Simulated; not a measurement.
Born–Oppenheimer molecular dynamics of FH7Si2 (10 atoms, charge 0, multiplicity 1). It starts at the highest image of a converged band. Of that band: Neighbouring images differ by up to 2.3 eV, so the band resolves the path poorly. A vibrational analysis at the climbing image gives one clearly imaginary mode, 1576i cm⁻¹: a first-order saddle point.

These are results of RHF/def2-TZVP, not measurements.

```yaml
ensemble: NVE (velocity Verlet)
time_step: 0.5 fs
steps_asked: 200
starting_velocities_drawn_for: 100 K
seed: 9709
```

Frames 5 fs apart, positions in Å, forces in eV/Å.

Velocities at 0.0 fs (Å/ps):

```
Si -2.02 0.78 0.45
F 2.30 0.88 1.17
H -6.34 0.22 -3.07
H 19.04 6.11 -4.94
Si -0.85 -1.26 0.23
H 13.90 -8.01 -11.77
H -6.47 -15.62 -8.81
H 9.20 12.36 -1.49
H 0.51 1.43 -10.76
H 6.82 0.35 -0.12
```

```xyz
10
Properties=species:S:1:pos:R:3:forces:R:3 time_fs=0.0 energy_less_start_eV=0.000 T=100
Si -0.059 -0.879 0.182 0.01 0.00 0.00
F 1.785 -0.468 -0.410 0.00 0.00 0.00
H -0.064 -2.012 -0.746 0.00 0.00 0.00
H -1.033 -1.280 1.236 0.00 0.00 0.00
Si -0.724 1.272 -0.516 0.00 0.00 0.00
H 1.639 -0.781 0.747 0.00 0.00 0.00
H 1.070 -1.032 1.446 -0.01 0.00 0.00
H -0.231 2.262 0.464 0.00 0.00 0.00
H -0.182 1.585 -1.850 0.00 0.00 0.00
H -2.200 1.335 -0.553 0.00 0.00 0.00
10
Properties=species:S:1:pos:R:3:forces:R:3 time_fs=5.0 energy_less_start_eV=-0.018 T=118
Si -0.069 -0.875 0.183 0.01 -0.39 0.46
F 1.798 -0.464 -0.404 0.67 -0.09 0.38
H -0.095 -2.003 -0.759 0.04 0.12 0.00
H -0.988 -1.264 1.242 -0.80 -0.14 0.25
Si -0.726 1.266 -0.515 0.58 0.55 -0.21
H 1.703 -0.811 0.654 0.15 0.34 -0.93
H 1.046 -1.107 1.397 -0.07 0.06 -0.11
H -0.198 2.300 0.437 -0.19 -0.33 -0.21
H -0.192 1.583 -1.875 -0.14 -0.13 0.34
H -2.188 1.338 -0.552 -0.26 0.01 0.04
10
Properties=species:S:1:pos:R:3:forces:R:3 time_fs=10.0 energy_less_start_eV=-0.287 T=379
Si -0.080 -0.876 0.192 -2.27 -1.26 2.84
F 1.820 -0.459 -0.397 1.89 2.14 -5.33
H -0.114 -1.970 -0.778 0.08 0.03 -0.19
H -1.102 -1.266 1.271 -0.24 0.23 -0.92
Si -0.726 1.265 -0.516 -0.53 -0.16 -0.03
H 1.831 -0.782 0.410 1.22 -1.39 3.79
H 0.981 -1.168 1.319 -0.73 0.10 -0.14
H -0.198 2.282 0.380 0.12 0.31 0.37
H -0.223 1.558 -1.849 0.16 0.04 -0.45
H -2.217 1.341 -0.541 0.31 -0.04 0.05
10
Properties=species:S:1:pos:R:3:forces:R:3 time_fs=15.0 energy_less_start_eV=-0.803 T=878
Si -0.109 -0.885 0.219 -3.02 -0.67 0.42
F 1.865 -0.442 -0.421 2.92 -1.11 2.40
H -0.116 -1.925 -0.831 0.07 0.14 0.02
H -1.282 -1.228 1.119 -0.15 0.03 -0.51
Si -0.727 1.263 -0.517 0.41 0.17 -0.09
H 2.161 -0.837 0.436 -0.91 1.62 -3.47
H 0.814 -1.216 1.256 0.92 -0.14 1.13
H -0.184 2.311 0.385 -0.08 -0.05 -0.06
H -0.230 1.535 -1.892 -0.05 -0.01 0.15
H -2.196 1.339 -0.520 -0.11 0.02 0.01
10
Properties=species:S:1:pos:R:3:forces:R:3 time_fs=20.0 energy_less_start_eV=-1.426 T=1474
Si -0.162 -0.901 0.253 -1.56 -0.59 0.55
F 1.936 -0.425 -0.445 1.23 0.35 -0.66
H -0.098 -1.851 -0.882 0.20 0.06 0.16
H -1.498 -1.186 0.851 0.01 -0.28 0.19
Si -0.726 1.263 -0.519 0.74 0.32 0.15
H 2.508 -0.754 0.171 0.17 -0.03 0.06
H 0.780 -1.274 1.377 -0.41 0.36 -0.41
H -0.185 2.334 0.383 -0.15 -0.20 -0.29
H -0.245 1.511 -1.912 -0.08 -0.01 0.30
H -2.192 1.341 -0.498 -0.16 0.02 -0.04
10
Properties=species:S:1:pos:R:3:forces:R:3 time_fs=25.0 energy_less_start_eV=-1.559 T=1604
Si -0.230 -0.922 0.291 -1.82 -0.08 -0.16
F 2.029 -0.405 -0.475 -0.53 0.73 -1.04
H -0.032 -1.767 -0.900 0.25 -0.19 0.16
H -1.695 -1.205 0.616 0.77 -0.31 0.45
Si -0.720 1.264 -0.519 -0.36 -0.41 0.58
H 2.784 -0.656 -0.100 1.51 -0.50 0.73
H 0.683 -1.260 1.440 -0.54 0.26 -0.42
H -0.211 2.330 0.331 0.22 0.43 0.23
H -0.271 1.487 -1.884 0.20 0.05 -0.44
H -2.213 1.348 -0.486 0.31 0.01 -0.09
10
Properties=species:S:1:pos:R:3:forces:R:3 time_fs=30.0 energy_less_start_eV=-1.538 T=1589
Si -0.313 -0.943 0.326 -1.55 0.55 -2.33
F 2.131 -0.382 -0.507 4.93 -0.51 0.26
H 0.087 -1.721 -0.874 0.05 -0.15 0.35
H -1.742 -1.297 0.489 0.06 -0.35 0.58
Si -0.715 1.263 -0.515 0.31 0.14 0.30
H 3.101 -0.541 -0.422 -4.30 0.71 -0.37
H 0.495 -1.197 1.452 0.65 -0.19 1.16
H -0.200 2.396 0.309 0.02 -0.19 -0.13
H -0.264 1.469 -1.923 0.01 -0.13 0.27
H -2.183 1.362 -0.495 -0.18 0.11 -0.09
10
Properties=species:S:1:pos:R:3:forces:R:3 time_fs=35.0 energy_less_start_eV=-1.910 T=1943
Si -0.407 -0.961 0.345 0.72 0.20 -0.05
F 2.259 -0.360 -0.539 -1.31 0.19 0.41
H 0.218 -1.713 -0.770 -0.17 -0.15 0.29
H -1.770 -1.470 0.492 -0.28 -0.18 0.28
Si -0.709 1.263 -0.509 -0.13 0.17 0.19
H 3.106 -0.373 -0.769 1.72 -0.02 -0.45
H 0.390 -1.155 1.635 -0.54 0.20 -0.78
H -0.178 2.427 0.268 0.01 -0.40 -0.07
H -0.248 1.423 -1.917 0.05 -0.18 0.24
H -2.181 1.400 -0.526 -0.07 0.15 -0.06
10
Properties=species:S:1:pos:R:3:forces:R:3 time_fs=40.0 energy_less_start_eV=-1.984 T=2014
Si -0.498 -0.976 0.362 0.03 -0.21 0.50
F 2.391 -0.334 -0.574 -0.17 0.07 0.24
H 0.312 -1.740 -0.602 -0.24 -0.16 -0.03
H -1.835 -1.671 0.557 0.51 0.51 -0.24
Si -0.704 1.264 -0.500 -1.30 -0.71 0.05
H 3.133 -0.228 -1.061 0.41 0.06 -0.26
H 0.194 -1.074 1.690 -0.18 0.18 -0.35
H -0.145 2.386 0.225 0.36 0.22 0.49
H -0.216 1.338 -1.870 0.25 -0.09 -0.39
H -2.190 1.474 -0.569 0.34 0.13 -0.01
10
Properties=species:S:1:pos:R:3:forces:R:3 time_fs=45.0 energy_less_start_eV=-1.776 T=1819
Si -0.588 -0.993 0.382 0.48 0.10 -0.49
F 2.530 -0.308 -0.608 2.59 1.18 -3.43
H 0.350 -1.799 -0.433 -0.27 0.06 -0.09
H -1.819 -1.773 0.573 -0.42 0.22 -0.35
Si -0.708 1.259 -0.492 -0.11 -0.43 -0.43
H 3.087 -0.061 -1.380 -2.47 -1.10 3.42
H -0.032 -0.949 1.698 0.50 0.14 1.02
H -0.046 2.362 0.270 -0.07 -0.47 -0.01
H -0.138 1.233 -1.879 -0.10 0.08 0.37
H -2.139 1.581 -0.615 -0.13 0.22 -0.02
10
Properties=species:S:1:pos:R:3:forces:R:3 time_fs=50.0 energy_less_start_eV=-1.937 T=1970
Si -0.673 -1.009 0.401 1.09 0.66 1.50
F 2.678 -0.277 -0.656 -0.62 -0.94 2.59
H 0.330 -1.849 -0.286 -0.07 0.13 -0.11
H -1.885 -1.818 0.512 -0.50 0.15 -0.21
Si -0.715 1.251 -0.487 -0.08 -0.61 -0.29
H 2.877 0.022 -1.443 0.67 0.98 -2.60
H -0.180 -0.801 1.853 -0.33 -0.28 -0.96
H 0.046 2.245 0.324 -0.15 -0.36 -0.05
H -0.075 1.146 -1.827 -0.08 0.21 0.10
H -2.103 1.735 -0.665 0.08 0.05 0.03
10
Properties=species:S:1:pos:R:3:forces:R:3 time_fs=55.0 energy_less_start_eV=-2.007 T=2036
Si -0.751 -1.020 0.430 -0.51 0.48 0.51
F 2.825 -0.245 -0.703 -0.05 0.24 -0.50
H 0.292 -1.869 -0.164 0.06 0.05 -0.12
H -2.045 -1.813 0.401 0.52 0.56 -0.04
Si -0.722 1.237 -0.484 -0.57 -0.96 -0.18
H 2.727 0.108 -1.534 0.07 -0.21 0.49
H -0.382 -0.712 1.844 -0.12 -0.41 -0.13
H 0.113 2.054 0.380 0.15 0.27 0.33
H -0.026 1.105 -1.761 0.12 0.20 -0.49
H -2.047 1.898 -0.709 0.34 -0.22 0.12
```

Of the whole run (100 fs, mean temperature of the second half 1942 K): The conserved energy stayed within 0.52 meV per atom of its start (net change -0.25 meV per atom), so the integration is sound. The kinetic energy rose, since the run started high on the potential surface and went downhill. It ends in pieces (FH + H6Si2), so much of that is their flight and rotation, not heat. A run of 0.1 ps of so small a system gives no equilibrium averages. The orbitals stay closed-shell, which can raise the energy where a bond breaks towards radicals; this wasn't checked here.

Time of the run: 2.9 min on 4 threads of Arm Neoverse V1, with other jobs on the host, peak memory 0.3 GiB.
